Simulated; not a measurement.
# UMP2/6-311+G(d,p) run of SiNH4O (SMILES N[SiH]O)

Aim: the vertical doublet–quartet gap of SiNH4O at UMP2/6-311+G**, from 2 runs. 

The results are computed with an electronic-structure code.

53 further runs of the same task are left out: 53 set aside as unsound or not needed.

## Step 1: The molecule

The species is SiNH4O (7 atoms), meant as a doublet with charge 0. SMILES: `N[SiH]O`. The shape is that of a PBE0-D4/def2-TZVP optimisation. This is one conformer, not always the lowest.

Bond lengths: N1–Si2 1.723 Å, Si2–O3 1.649 Å, N1–H4 1.008 Å, N1–H5 1.009 Å, Si2–H6 1.500 Å, O3–H7 0.961 Å. Angles: N1–Si2–O3 109.4°, N1–Si2–H6 104.3°, O3–Si2–H6 112.7°, Si2–N1–H4 120.5°, Si2–N1–H5 118.7°, Si2–O3–H7 115.8°, H4–N1–H5 110.8°.

## Step 2: A single-point energy at UMP2/6-311+G(d,p)

File molecule.yaml:

```yaml
crystal:
  periodic: [false, false, false]
  atoms:
    - symbol: "N"
      position_ang: [-0.694900, 0.548300, -0.575200]
    - symbol: Si
      position_ang: [0.293100, 0.159000, 0.781300]
    - symbol: O
      position_ang: [1.622900, -0.672400, 0.270300]
    - symbol: H
      position_ang: [-0.355900, 1.168100, -1.294800]
    - symbol: H
      position_ang: [-1.685800, 0.673200, -0.432900]
    - symbol: H
      position_ang: [-0.599100, -0.661900, 1.664700]
    - symbol: H
      position_ang: [1.480900, -1.282400, -0.459000]
basis:
  gaussian:
    orbitals: 6-311+G_st__st_-spherical.json
total_charge: 0
magnetization:
  spin_polarized: true
  initial_magnetization: 1
correlation:
  method: mp2
  frozen_orbitals: {H: 0, "N": 1, O: 1, Si: 5}
accuracy: high
```

The basis set 6-311+G** is read from a file made from the Basis Set Exchange's data (not shown).

Run with:

```
$ dft run molecule.yaml --threads 1 --pin off --max-ram 3480MiB --events-out events.jsonl --progress --plain --runs-dir runs
```

What it wrote:

```text
Warning: RAYON_NUM_THREADS=1 ignored (pool sized by the plan → 1); use --threads N
Functional definition: HF
  name "HF"
  exchange = exact_x
  correlation = 0
1830 factors; integrals over basis functions are off by at most 4.2e-9 eV
mean field evaluation 1: about -11441.9886 eV, gradient 3.3e1 eV
mean field evaluation 2: about -11441.9923 eV, gradient 3.3e1 eV
mean field evaluation 4: about -11446.4207 eV, gradient 2.6e0 eV
mean field evaluation 8: about -11446.5020 eV, gradient 1.8e-1 eV
mean field -11446.50281838 eV, -420.6512198572 hartree, gradient 2.8e-8 eV, S^2 0.753827; 0 other end points of the search recorded, 0 dependent functions left out
7 core orbitals not correlated: weight in the atoms' cores, before any rotation towards them, 1.000 or more for the frozen orbitals, at most 0.000 for the correlated occupied ones
reference -11446.50281838 eV, -420.6512198572 hartree; 10, 9 occupied and 81, 82 virtual orbitals, 1830 factors
second order -12.90536043 eV of doubles, -0.00000000 eV of singles
Total energy: -11459.40817881 eV, -421.1254831054 hartree
```

It took 2.3 s on 1 thread of Intel Xeon 6975P-C (Granite Rapids), shared host; peak memory 0.3 GiB.

## Step 3: The quartet, same level

File input.yaml:

```yaml
crystal:
  periodic: [false, false, false]
  atoms:
    - {symbol: N, position_ang: [-0.694900, 0.548300, -0.575200]}
    - {symbol: Si, position_ang: [0.293100, 0.159000, 0.781300]}
    - {symbol: O, position_ang: [1.622900, -0.672400, 0.270300]}
    - {symbol: H, position_ang: [-0.355900, 1.168100, -1.294800]}
    - {symbol: H, position_ang: [-1.685800, 0.673200, -0.432900]}
    - {symbol: H, position_ang: [-0.599100, -0.661900, 1.664700]}
    - {symbol: H, position_ang: [1.480900, -1.282400, -0.459000]}
basis:
  gaussian:
    orbitals: 6-311+G_st__st_-spherical.json
magnetization:
  spin_polarized: true
  initial_magnetization: 3
correlation:
  method: mp2
  frozen_orbitals: {H: 0, "N": 1, O: 1, Si: 5}
accuracy: high
```

The basis set 6-311+G** is read from a file made from the Basis Set Exchange's data (not shown).

Run with:

```
$ dft run input.yaml --threads 1 --pin off --max-ram 3480MiB --events-out events.jsonl --progress --plain --runs-dir runs
```

What it wrote:

```text
Warning: RAYON_NUM_THREADS=1 ignored (pool sized by the plan → 1); use --threads N
[... 4 set-up lines as earlier in the session ...]
1830 factors; integrals over basis functions are off by at most 4.2e-9 eV
mean field evaluation 1: about -11435.6836 eV, gradient 2.7e1 eV
mean field evaluation 2: about -11435.6885 eV, gradient 2.7e1 eV
mean field evaluation 4: about -11440.0723 eV, gradient 5.0e0 eV
mean field evaluation 8: about -11440.8796 eV, gradient 4.2e-1 eV
mean field evaluation 16: about -11440.8968 eV, gradient 1.6e-7 eV
mean field evaluation 32: about -11440.8972 eV, gradient 5.3e-2 eV
mean field -11440.89682877 eV, -420.4452035388 hartree, gradient 2.0e-8 eV, S^2 3.759865; 4 other end points of the search recorded, 0 dependent functions left out
7 core orbitals not correlated: weight in the atoms' cores, before any rotation towards them, 1.000 or more for the frozen orbitals, at most 0.000 for the correlated occupied ones
reference -11440.89682877 eV, -420.4452035388 hartree; 11, 8 occupied and 80, 83 virtual orbitals, 1830 factors
second order -11.86934727 eV of doubles, -0.00000000 eV of singles
Total energy: -11452.76617604 eV, -420.8813940058 hartree
```

Run time: 3.3 s. Hardware: 1 thread of Intel Xeon 6975P-C (Granite Rapids), shared host; peak memory 0.3 GiB.

## Step 4: What came out

At UMP2/6-311+G**, 7 core orbitals frozen:

| quantity | value |
| --- | --- |
| doublet: total energy | -421.12548 Eh |
| doublet: correlation energy (7 core orbitals frozen) | -474.3 mEh |
| doublet: ⟨S²⟩ of the reference determinant | 0.754 |
| quartet: total energy | -420.88139 Eh |
| quartet: correlation energy (7 core orbitals frozen) | -436.2 mEh |
| quartet: ⟨S²⟩ of the reference determinant | 3.760 |
| vertical energy of the quartet above the doublet | 6.642 eV |

At this shape the quartet lies 6.64 eV (641 kJ/mol) above the doublet.
